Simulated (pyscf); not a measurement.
**Multi-bond step: H₃C–CH=NH -> H₂C=C=NH + hydrogen (H₂)**

Gas phase, singlet surface, charge 0. Bonds broken: C1–H4, C1–H5, C2–H7. Bonds formed: C1–H7, H4–H5. Optimised with ωB97X-D3(BJ)/def2-SVP in PySCF.

Transition state (Å):

```xyz
8

C     -0.7248     1.0693    -0.4368
C      0.0468    -0.0825    -0.5031
N      0.2344    -1.3066    -0.7397
H     -2.4895     0.6173    -0.7082
H     -2.6716     0.1435    -0.1204
H     -0.8253     1.4482     0.5980
H      0.9544     0.6401    -0.4015
H     -0.6690    -1.7856    -0.8214
```

One imaginary mode, 593i cm⁻¹; descent along it reached the two sides named.

| bond | change | reactant side (Å) | saddle | product side |
|---|---|---|---|---|
| C1–H4 | breaks | 1.103 | 1.842 | 3.2 |
| C1–H5 | breaks | 1.101 | 2.179 | 3.8 |
| C2–H7 | breaks | 1.106 | 1.165 | 2.090 |
| C1–H7 | forms | 2.217 | 1.733 | 1.092 |
| H4–H5 | forms | 1.793 | 0.777 | 0.761 |

Electronic energies relative to the reactant's lowest minimum found (kcal/mol):

```csv
level,barrier,reaction energy,reverse barrier
ωB97X-D3(BJ)/def2-TZVP,114.3,+42.7,71.6
PBE/def2-TZVP,106.6,+37.2,69.4
r²SCAN/def2-TZVP,109.1,+38.2,70.9
B3LYP-D3(BJ)/def2-TZVP,109.0,+38.0,71.0
PBE0-D3(BJ)/def2-TZVP,113.0,+42.3,70.7
M06-2X/def2-TZVP,113.3,+39.2,74.1
ωB97M-D3(BJ)/def2-TZVP,111.8,+40.8,71.0
HF/def2-TZVP,115.6,+42.3,73.3
```

With ωB97M-D3(BJ)/def2-TZVP energies and thermal terms (ideal gas, 1 atm, RRHO with modes under 100 cm⁻¹ raised to 100, one conformer, R ln 2 for chiral ones without a mode under 150 cm⁻¹), in kcal/mol:

```tsv
T (K)	ΔH‡	ΔG‡	ΔH	ΔG
298	103.4	102.2	+33.2	+24.9
600	104.8	100.4	+34.7	+15.8
900	105.6	98.0	+35.3	+6.1
1200	105.9	95.5	+35.2	-3.6
```

The same reactants have a lower exit, to H₂C=CH–NH₂ (barrier +67.0 kcal/mol at ωB97M-D3(BJ)/def2-TZVP, against +111.8 kcal/mol here). H₂C=C=NH lies 26.0 kcal/mol over its isomer H₃C–C≡N (electronic energy, ωB97M-D3(BJ)/def2-TZVP). This is the saddle that the search found; another between the same sides may lie lower.
